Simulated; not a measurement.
## Molecular dynamics of AlClH$_{4}$

input.yaml

```yaml
crystal:
  periodic: [false, false, false]
  atoms:
    - { symbol: Al, position_ang: [-0.3443, 0.3189, -0.5132] }
    - { symbol: H, position_ang: [-0.4717, -1.1353, 0.8591] }
    - { symbol: H, position_ang: [-0.2715, -0.1948, -1.9604] }
    - { symbol: H, position_ang: [-1.2137, 1.548, -0.2057] }
    - { symbol: H, position_ang: [0.4231, -0.7568, 0.9891] }
    - { symbol: Cl, position_ang: [1.8781, 0.2199, 0.8312] }
magnetization:
  spin_polarized: true
basis:
  gaussian: { orbitals: "6-31G" }
hamiltonian:
  xc: b3lyp
md:
  timestep: 0.5
  n_steps: 150
  ensemble: nve
  temperature: 1000.0
  initial_velocities: maxwell_boltzmann
  seed: 273704
```

Run as:

```bash
$ dft run input.yaml --threads 1 --pin off --max-ram 2048MiB --backend cpu --events-out ev --progress --plain --runs-dir out
```

It starts from a rough guess of a transition structure, not a stationary point.

Output, in part (one step line in 2, the closing report, with atoms numbered from 0):

```
md step     0: t =     0.00 fs  T =  1000.0 K  F+E_penalty+E_count = -19183.06678380 eV  E_kin = 0.517040 eV  conserved = -19182.54974380 eV  (21 SCF iters)
md step     2: t =     1.00 fs  T =   913.7 K  F+E_penalty+E_count = -19183.02232753 eV  E_kin = 0.472410 eV  conserved = -19182.54991745 eV  (24 SCF iters)
md step     4: t =     2.00 fs  T =   843.2 K  F+E_penalty+E_count = -19182.98584452 eV  E_kin = 0.435959 eV  conserved = -19182.54988550 eV  (25 SCF iters)
md step     6: t =     3.00 fs  T =   786.4 K  F+E_penalty+E_count = -19182.95644680 eV  E_kin = 0.406577 eV  conserved = -19182.54987005 eV  (25 SCF iters)
md step     8: t =     4.00 fs  T =   739.1 K  F+E_penalty+E_count = -19182.93239503 eV  E_kin = 0.382148 eV  conserved = -19182.55024748 eV  (25 SCF iters)
md step    10: t =     5.00 fs  T =   659.9 K  F+E_penalty+E_count = -19182.89215173 eV  E_kin = 0.341176 eV  conserved = -19182.55097578 eV  (25 SCF iters)
md step    12: t =     6.00 fs  T =   502.2 K  F+E_penalty+E_count = -19182.80965993 eV  E_kin = 0.259669 eV  conserved = -19182.54999085 eV  (25 SCF iters)
md step    14: t =     7.00 fs  T =   413.0 K  F+E_penalty+E_count = -19182.76097576 eV  E_kin = 0.213537 eV  conserved = -19182.54743851 eV  (25 SCF iters)
md step    16: t =     8.00 fs  T =   613.3 K  F+E_penalty+E_count = -19182.86684916 eV  E_kin = 0.317122 eV  conserved = -19182.54972699 eV  (24 SCF iters)
md step    18: t =     9.00 fs  T =   900.9 K  F+E_penalty+E_count = -19183.01735456 eV  E_kin = 0.465793 eV  conserved = -19182.55156130 eV  (25 SCF iters)
md step    20: t =    10.00 fs  T =  1060.3 K  F+E_penalty+E_count = -19183.09887892 eV  E_kin = 0.548195 eV  conserved = -19182.55068409 eV  (25 SCF iters)
md step    22: t =    11.00 fs  T =  1153.5 K  F+E_penalty+E_count = -19183.14610974 eV  E_kin = 0.596401 eV  conserved = -19182.54970826 eV  (24 SCF iters)
md step    24: t =    12.00 fs  T =  1293.7 K  F+E_penalty+E_count = -19183.21818631 eV  E_kin = 0.668879 eV  conserved = -19182.54930760 eV  (24 SCF iters)
md step    26: t =    13.00 fs  T =  1527.6 K  F+E_penalty+E_count = -19183.33985747 eV  E_kin = 0.789851 eV  conserved = -19182.55000642 eV  (24 SCF iters)
md step    28: t =    14.00 fs  T =  1767.5 K  F+E_penalty+E_count = -19183.46634188 eV  E_kin = 0.913875 eV  conserved = -19182.55246656 eV  (22 SCF iters)
md step    30: t =    15.00 fs  T =  1809.3 K  F+E_penalty+E_count = -19183.48686109 eV  E_kin = 0.935482 eV  conserved = -19182.55137923 eV  (22 SCF iters)
md step    32: t =    16.00 fs  T =  1880.3 K  F+E_penalty+E_count = -19183.51865461 eV  E_kin = 0.972205 eV  conserved = -19182.54644918 eV  (22 SCF iters)
md step    34: t =    17.00 fs  T =  2343.6 K  F+E_penalty+E_count = -19183.76508717 eV  E_kin = 1.211757 eV  conserved = -19182.55332995 eV  (22 SCF iters)
md step    36: t =    18.00 fs  T =  2627.4 K  F+E_penalty+E_count = -19183.91185642 eV  E_kin = 1.358448 eV  conserved = -19182.55340878 eV  (23 SCF iters)
md step    38: t =    19.00 fs  T =  2598.5 K  F+E_penalty+E_count = -19183.89363115 eV  E_kin = 1.343508 eV  conserved = -19182.55012354 eV  (23 SCF iters)
md step    40: t =    20.00 fs  T =  2581.4 K  F+E_penalty+E_count = -19183.88352643 eV  E_kin = 1.334705 eV  conserved = -19182.54882095 eV  (23 SCF iters)
md step    42: t =    21.00 fs  T =  2728.2 K  F+E_penalty+E_count = -19183.96077104 eV  E_kin = 1.410612 eV  conserved = -19182.55015860 eV  (23 SCF iters)
md step    44: t =    22.00 fs  T =  2877.1 K  F+E_penalty+E_count = -19184.04121333 eV  E_kin = 1.487590 eV  conserved = -19182.55362377 eV  (23 SCF iters)
md step    46: t =    23.00 fs  T =  2735.9 K  F+E_penalty+E_count = -19183.96537334 eV  E_kin = 1.414593 eV  conserved = -19182.55078043 eV  (22 SCF iters)
md step    48: t =    24.00 fs  T =  2666.5 K  F+E_penalty+E_count = -19183.92529165 eV  E_kin = 1.378693 eV  conserved = -19182.54659821 eV  (21 SCF iters)
md step    50: t =    25.00 fs  T =  2973.9 K  F+E_penalty+E_count = -19184.09136730 eV  E_kin = 1.537639 eV  conserved = -19182.55372869 eV  (23 SCF iters)
md step    52: t =    26.00 fs  T =  3066.8 K  F+E_penalty+E_count = -19184.13739714 eV  E_kin = 1.585667 eV  conserved = -19182.55173063 eV  (24 SCF iters)
md step    54: t =    27.00 fs  T =  3015.0 K  F+E_penalty+E_count = -19184.10768025 eV  E_kin = 1.558877 eV  conserved = -19182.54880315 eV  (23 SCF iters)
md step    56: t =    28.00 fs  T =  3129.6 K  F+E_penalty+E_count = -19184.16701903 eV  E_kin = 1.618142 eV  conserved = -19182.54887690 eV  (23 SCF iters)
md step    58: t =    29.00 fs  T =  3403.3 K  F+E_penalty+E_count = -19184.31158130 eV  E_kin = 1.759633 eV  conserved = -19182.55194839 eV  (22 SCF iters)
md step    60: t =    30.00 fs  T =  3494.1 K  F+E_penalty+E_count = -19184.36165329 eV  E_kin = 1.806591 eV  conserved = -19182.55506187 eV  (22 SCF iters)
md step    62: t =    31.00 fs  T =  3209.2 K  F+E_penalty+E_count = -19184.20746347 eV  E_kin = 1.659303 eV  conserved = -19182.54816047 eV  (22 SCF iters)
md step    64: t =    32.00 fs  T =  3171.3 K  F+E_penalty+E_count = -19184.18928939 eV  E_kin = 1.639665 eV  conserved = -19182.54962489 eV  (22 SCF iters)
md step    66: t =    33.00 fs  T =  3298.5 K  F+E_penalty+E_count = -19184.25918764 eV  E_kin = 1.705441 eV  conserved = -19182.55374656 eV  (21 SCF iters)
md step    68: t =    34.00 fs  T =  3162.1 K  F+E_penalty+E_count = -19184.18503926 eV  E_kin = 1.634914 eV  conserved = -19182.55012554 eV  (22 SCF iters)
md step    70: t =    35.00 fs  T =  3049.7 K  F+E_penalty+E_count = -19184.12523403 eV  E_kin = 1.576829 eV  conserved = -19182.54840480 eV  (27 SCF iters)
md step    72: t =    36.00 fs  T =  3163.8 K  F+E_penalty+E_count = -19184.18554594 eV  E_kin = 1.635823 eV  conserved = -19182.54972293 eV  (27 SCF iters)
md step    74: t =    37.00 fs  T =  3344.1 K  F+E_penalty+E_count = -19184.28263052 eV  E_kin = 1.729023 eV  conserved = -19182.55360750 eV  (27 SCF iters)
md step    76: t =    38.00 fs  T =  3201.9 K  F+E_penalty+E_count = -19184.20901937 eV  E_kin = 1.655530 eV  conserved = -19182.55348951 eV  (27 SCF iters)
md step    78: t =    39.00 fs  T =  2879.6 K  F+E_penalty+E_count = -19184.03512509 eV  E_kin = 1.488846 eV  conserved = -19182.54627954 eV  (27 SCF iters)
md step    80: t =    40.00 fs  T =  2930.1 K  F+E_penalty+E_count = -19184.06806383 eV  E_kin = 1.514963 eV  conserved = -19182.55310112 eV  (28 SCF iters)
md step    82: t =    41.00 fs  T =  2849.8 K  F+E_penalty+E_count = -19184.02604294 eV  E_kin = 1.473467 eV  conserved = -19182.55257633 eV  (27 SCF iters)
md step    84: t =    42.00 fs  T =  2564.8 K  F+E_penalty+E_count = -19183.87481835 eV  E_kin = 1.326120 eV  conserved = -19182.54869808 eV  (28 SCF iters)
md step    86: t =    43.00 fs  T =  2465.7 K  F+E_penalty+E_count = -19183.82271672 eV  E_kin = 1.274879 eV  conserved = -19182.54783770 eV  (23 SCF iters)
md step    88: t =    44.00 fs  T =  2657.7 K  F+E_penalty+E_count = -19183.92444298 eV  E_kin = 1.374161 eV  conserved = -19182.55028235 eV  (21 SCF iters)
md step    90: t =    45.00 fs  T =  2856.1 K  F+E_penalty+E_count = -19184.03110280 eV  E_kin = 1.476718 eV  conserved = -19182.55438497 eV  (22 SCF iters)
md step    92: t =    46.00 fs  T =  2723.1 K  F+E_penalty+E_count = -19183.95800258 eV  E_kin = 1.407958 eV  conserved = -19182.55004433 eV  (21 SCF iters)
md step    94: t =    47.00 fs  T =  2697.9 K  F+E_penalty+E_count = -19183.94357655 eV  E_kin = 1.394937 eV  conserved = -19182.54863933 eV  (22 SCF iters)
md step    96: t =    48.00 fs  T =  2876.7 K  F+E_penalty+E_count = -19184.04211616 eV  E_kin = 1.487362 eV  conserved = -19182.55475444 eV  (21 SCF iters)
md step    98: t =    49.00 fs  T =  2718.7 K  F+E_penalty+E_count = -19183.95668384 eV  E_kin = 1.405691 eV  conserved = -19182.55099312 eV  (22 SCF iters)
md step   100: t =    50.00 fs  T =  2496.9 K  F+E_penalty+E_count = -19183.83884823 eV  E_kin = 1.291008 eV  conserved = -19182.54784054 eV  (22 SCF iters)
md step   102: t =    51.00 fs  T =  2564.1 K  F+E_penalty+E_count = -19183.87406859 eV  E_kin = 1.325761 eV  conserved = -19182.54830755 eV  (22 SCF iters)
md step   104: t =    52.00 fs  T =  2864.2 K  F+E_penalty+E_count = -19184.03309802 eV  E_kin = 1.480913 eV  conserved = -19182.55218546 eV  (22 SCF iters)
md step   106: t =    53.00 fs  T =  2983.7 K  F+E_penalty+E_count = -19184.09712552 eV  E_kin = 1.542667 eV  conserved = -19182.55445895 eV  (21 SCF iters)
md step   108: t =    54.00 fs  T =  2822.6 K  F+E_penalty+E_count = -19184.00649603 eV  E_kin = 1.459393 eV  conserved = -19182.54710289 eV  (21 SCF iters)
md step   110: t =    55.00 fs  T =  2961.7 K  F+E_penalty+E_count = -19184.08350104 eV  E_kin = 1.531326 eV  conserved = -19182.55217504 eV  (22 SCF iters)
md step   112: t =    56.00 fs  T =  3037.3 K  F+E_penalty+E_count = -19184.12418918 eV  E_kin = 1.570384 eV  conserved = -19182.55380537 eV  (23 SCF iters)
md step   114: t =    57.00 fs  T =  2795.8 K  F+E_penalty+E_count = -19183.99510251 eV  E_kin = 1.445549 eV  conserved = -19182.54955356 eV  (24 SCF iters)
md step   116: t =    58.00 fs  T =  2635.1 K  F+E_penalty+E_count = -19183.91030249 eV  E_kin = 1.362467 eV  conserved = -19182.54783558 eV  (23 SCF iters)
md step   118: t =    59.00 fs  T =  2761.1 K  F+E_penalty+E_count = -19183.97699158 eV  E_kin = 1.427598 eV  conserved = -19182.54939353 eV  (23 SCF iters)
md step   120: t =    60.00 fs  T =  2987.1 K  F+E_penalty+E_count = -19184.09786556 eV  E_kin = 1.544432 eV  conserved = -19182.55343322 eV  (23 SCF iters)
md step   122: t =    61.00 fs  T =  2946.5 K  F+E_penalty+E_count = -19184.07469077 eV  E_kin = 1.523436 eV  conserved = -19182.55125489 eV  (23 SCF iters)
md step   124: t =    62.00 fs  T =  2935.7 K  F+E_penalty+E_count = -19184.06465312 eV  E_kin = 1.517867 eV  conserved = -19182.54678606 eV  (21 SCF iters)
md step   126: t =    63.00 fs  T =  3263.7 K  F+E_penalty+E_count = -19184.24197202 eV  E_kin = 1.687444 eV  conserved = -19182.55452765 eV  (24 SCF iters)
md step   128: t =    64.00 fs  T =  3292.4 K  F+E_penalty+E_count = -19184.25488977 eV  E_kin = 1.702285 eV  conserved = -19182.55260445 eV  (23 SCF iters)
md step   130: t =    65.00 fs  T =  3080.9 K  F+E_penalty+E_count = -19184.14219025 eV  E_kin = 1.592966 eV  conserved = -19182.54922375 eV  (22 SCF iters)
md step   132: t =    66.00 fs  T =  2997.0 K  F+E_penalty+E_count = -19184.09813439 eV  E_kin = 1.549577 eV  conserved = -19182.54855704 eV  (22 SCF iters)
md step   134: t =    67.00 fs  T =  3122.0 K  F+E_penalty+E_count = -19184.16509269 eV  E_kin = 1.614183 eV  conserved = -19182.55091001 eV  (22 SCF iters)
md step   136: t =    68.00 fs  T =  3194.5 K  F+E_penalty+E_count = -19184.20549093 eV  E_kin = 1.651701 eV  conserved = -19182.55379041 eV  (21 SCF iters)
md step   138: t =    69.00 fs  T =  3044.6 K  F+E_penalty+E_count = -19184.12165166 eV  E_kin = 1.574187 eV  conserved = -19182.54746425 eV  (22 SCF iters)
md step   140: t =    70.00 fs  T =  3213.9 K  F+E_penalty+E_count = -19184.21216150 eV  E_kin = 1.661732 eV  conserved = -19182.55042906 eV  (21 SCF iters)
md step   142: t =    71.00 fs  T =  3465.2 K  F+E_penalty+E_count = -19184.34659851 eV  E_kin = 1.791655 eV  conserved = -19182.55494396 eV  (22 SCF iters)
md step   144: t =    72.00 fs  T =  3309.9 K  F+E_penalty+E_count = -19184.26240118 eV  E_kin = 1.711355 eV  conserved = -19182.55104589 eV  (23 SCF iters)
md step   146: t =    73.00 fs  T =  3065.5 K  F+E_penalty+E_count = -19184.13364867 eV  E_kin = 1.584969 eV  conserved = -19182.54867992 eV  (24 SCF iters)
md step   148: t =    74.00 fs  T =  3006.7 K  F+E_penalty+E_count = -19184.10401326 eV  E_kin = 1.554599 eV  conserved = -19182.54941430 eV  (23 SCF iters)
md step   150: t =    75.00 fs  T =  3042.7 K  F+E_penalty+E_count = -19184.12621619 eV  E_kin = 1.573221 eV  conserved = -19182.55299492 eV  (24 SCF iters)
Total energy: -19184.12652227 eV, -705.0036462255 hartree
Atom 0 at    -0.178321     0.326888    -0.422909 Å, force     0.495408     0.904713     0.691515 eV/Å
Atom 1 at    -3.833646    -4.618294     1.582072 Å, force    -0.911465     0.020947     0.119319 eV/Å
Atom 2 at    -0.550601    -0.752730    -1.634286 Å, force     0.366305     0.445107     0.696181 eV/Å
Atom 3 at    -1.189371     1.615947     0.134497 Å, force     0.796386    -1.114543    -0.442739 eV/Å
Atom 4 at    -4.597052    -4.599054     1.681557 Å, force     0.911801    -0.021057    -0.119351 eV/Å
Atom 5 at     1.997355     0.436042     0.703285 Å, force    -1.658435    -0.235167    -0.944925 eV/Å
Dipole moment:    -0.635182    -0.116281    -0.355238 e Å
```

The run went to its last step. The conserved energy stayed within 0.89 meV per atom of its start (net change -0.54 meV per atom), so the integration is sound. The system heated up, since it started high on the potential surface and ran downhill. A run of 0.075 ps of so small a system gives no equilibrium averages. The orbitals stay closed-shell, which can raise the energy where a bond breaks towards radicals; this wasn't checked here. Limits of this set-up: no polarisation functions.

The step under study would form Al1–Cl6, H2–H5 and break Al1–H2, H5–Cl6. These pairs go: Al1–Cl6 2.60 → 2.45 Å, H2–H5 0.98 → 0.77 Å, Al1–H2 2.00 → 6.47 Å, H5–Cl6 1.76 → 8.35 Å. In the last frame they stand as after the step (other bonds may differ from the relaxed reactants and products). It ends as AlClH2 + H2. Pairs count as bonded within 1.25 times the sum of covalent radii (0.12 Å more for H–H).

Last frame:

```xyz
6
Properties=species:S:1:pos:R:3
Al -0.178 0.327 -0.423
H -3.834 -4.618 1.582
H -0.551 -0.753 -1.634
H -1.189 1.616 0.135
H -4.597 -4.599 1.682
Cl 1.997 0.436 0.703
```

The run took 3.7 min on 1 thread of Arm Neoverse V1, on a shared host, peak memory 0.1 GiB.
